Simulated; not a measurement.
`C=C(O)OC=S` + `FCS` → `C=C(O)SCF` + `OC=S`  (substitution at a C–O bond)

Isolated molecules relaxed with PBE0-D4/def2-TZVP; ΔE leaves out vibrations. CBS: MP2 limit from def2 TZ/QZ plus the TZ coupled-cluster correction, frozen cores. This one scheme is used for every species. DFT in def2-TZVPP. B3LYP here is the variant with VWN-RPA as its local correlation; programs differ in this. One conformer a species, not always the lowest.

`C=C(O)OC=S`:

```xyz
10

C    -0.528   -1.517   -0.678
C     0.048   -0.420   -0.201
O     1.360   -0.140   -0.158
O    -0.728    0.569    0.317
C    -0.208    1.700    0.814
S    -1.131    2.865    1.425
H     0.066   -2.318   -1.095
H    -1.602   -1.612   -0.649
H     1.847   -0.878   -0.538
H     0.876    1.751    0.763
```

`FCS`:

Z-matrix (Å, degrees):
```
C
S 1 1.789
F 1 1.375 2 113.1
H 1 1.090 2 110.8 3 121.5
H 1 1.092 2 106.3 3 -118.9
H 2 1.342 1 96.6 3 -76.4
```

`C=C(O)SCF`:

Cartesian coordinates in Å:
```
C 1.941 -0.697 -0.464
C 0.790 -0.437 0.148
O 0.024 -1.417 0.677
S 0.234 1.224 0.367
C -1.478 1.044 -0.114
F -2.241 0.441 0.875
H 2.491 0.094 -0.951
H 2.333 -1.706 -0.480
H -0.658 -1.034 1.241
H -1.565 0.438 -1.017
H -1.870 2.049 -0.281
```

`OC=S`:

Cartesian coordinates in Å:
```
O -0.347 -0.561 -0.761
C 0.022 0.098 0.336
S -0.536 -0.229 1.805
H 0.110 -0.202 -1.531
H 0.750 0.894 0.152
```

CCSD(T)/CBS gives -30.2 kJ/mol.

Q: Another level gave -26.0 kJ/mol. Which?
A. ωB97M-V/def2-TZVPP
B. MP2/def2-TZVPP
C. HF/def2-TZVPP
D. B3LYP/def2-TZVPP

A: A. ωB97M-V -26.0, HF/def2-TZVPP -4.1, MP2/def2-TZVPP -31.6, B3LYP -19.5 kJ/mol.

Largest T1 diagnostic among the species: 0.018.

The D4 term adds −4.5 kJ/mol with B3LYP and −2.1 kJ/mol with PBE0; it sums over pairs of atoms, weighted by their polarisabilities, and B3LYP, whose exchange is more repulsive, gets the larger term. In def2-TZVPP, CCSD(T) changes the Hartree–Fock value by −21.3 kJ/mol (the triples alone add −3.9 kJ/mol) and MP2 changes it by −27.5 kJ/mol. From PBE to PBE0 (25 % exact exchange), in def2-TZVPP and without D4, ΔE moves by +4.4 kJ/mol.

CCSD(T)/CBS has its own doubt, a few kJ/mol and more with outer-core shells, so smaller differences from it don't rank the levels.

Wall-clock times of runs on species here (5 to 11 atoms): PBE0-D4/def2-TZVPP single point (4 runs), 1.3 to 3.2 s each on 2 to 4 threads; B97M-V/def2-TZVPP single point (2 runs), 3.3 to 4.9 s each on 2 threads; wB97M-V/def2-TZVPP single point (4 runs), 4.5 to 12 s each on 2 to 4 threads; PBE0-D4/def2-TZVP relaxation (4 runs), 12 to 29 s each on 2 to 4 threads; PBE0-D4/def2-TZVP vibrational analysis (2 runs), 22 to 38 s each on 2 threads; CCSD(T)/def2-TZVPP single point (4 runs), 5 s to 3.7 min each on 2 to 4 threads. They ran on various Arm Neoverse and Intel Xeon processors. The hosts were shared, so the times are rough. The program was a development build.
